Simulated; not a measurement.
Two isomers of C3H6OS: A = `OC1CCS1`, B = `C=C(S)OC`.

Calculated with an electronic-structure code (gas phase, PBE0-D4/def2-TZVP geometries, no zero-point term in ΔE). CCSD(T)/CBS adds triple-zeta CCSD(T) − MP2 to the extrapolated MP2 energy (def2 sets, frozen cores). Functionals use def2-TZVPP. B3LYP here is the variant with VWN-RPA as its local correlation; programs differ in this. Each species was taken in one conformer, which may not be the lowest.

A:

Z-matrix (Å, degrees):
```
C
C 1 1.527
O 1 1.395 2 109.8
S 1 1.846 2 90.7 3 117.2
H 1 1.094 2 116.4 3 -127.7
C 2 1.532 1 96.9 3 -100.5
H 2 1.091 1 110.7 3 143.7
H 2 1.092 1 112.8 3 21.2
H 3 0.961 1 109.0 2 168.4
H 6 1.089 2 116.0 1 -133.8
H 6 1.090 2 113.9 1 97.4
```

B:

```xyz
11

C    -0.2961    0.9661    1.0667
C    -0.4788   -0.2699    0.5999
S    -1.4135   -1.4538    1.5052
O    -0.0611   -0.7574   -0.5830
C     0.7106    0.1108   -1.3853
H    -0.6380    1.2165    2.0600
H     0.1718    1.7423    0.4785
H    -0.7243   -2.5198    1.0661
H     1.0057   -0.4664   -2.2594
H     0.1228    0.9786   -1.7005
H     1.6008    0.4531   -0.8480
```

**Question.** Which isomer does CCSD(T)/CBS put lower? Give the gap. (Best estimate.)

**Answer.** The calculation gave: A, by 43.5 kJ/mol.

**Question.** Give E(B) − E(A) in kJ/mol with B3LYP-D4, MP2/def2-TZVPP, CCSD/def2-TZVPP, HF/def2-TZVPP, ωB97M-V, PBE-D4, PBE0-D4. (Best estimate.)

**Answer.** The program gave: B3LYP-D4 23.5, MP2/def2-TZVPP 47.3, CCSD/def2-TZVPP 40.6, HF/def2-TZVPP 23.3, ωB97M-V 41.6, PBE-D4 39.0, PBE0-D4 48.3. None reverses the order clearly.

Largest T1 diagnostic: 0.012.

In def2-TZVPP, CCSD(T) changes the Hartree–Fock value by +16.6 kJ/mol (the triples alone add −0.7 kJ/mol) and MP2 changes it by +24.0 kJ/mol. From PBE to PBE0 (25 % exact exchange), in def2-TZVPP and without D4, E(B) − E(A) moves by +9.7 kJ/mol.

Wall-clock times of runs on species here (11 atoms): PBE-D4/def2-TZVPP single point (2 runs), 2 to 2.4 s each; PBE0-D4/def2-TZVPP single point (2 runs), 2.1 to 2.9 s each; B3LYP-D4/def2-TZVPP single point (2 runs), 3.4 to 4.6 s each; wB97M-V/def2-TZVPP single point (2 runs), 8 to 11 s each; PBE0-D4/def2-TZVP relaxation (2 runs), 20 to 27 s each; CCSD(T)/def2-TZVPP single point (2 runs), 1.7 to 2.5 min each. They ran on 4 threads of Arm Neoverse V1 or Arm Neoverse V2. The hosts were shared with other jobs. The program was a development build.
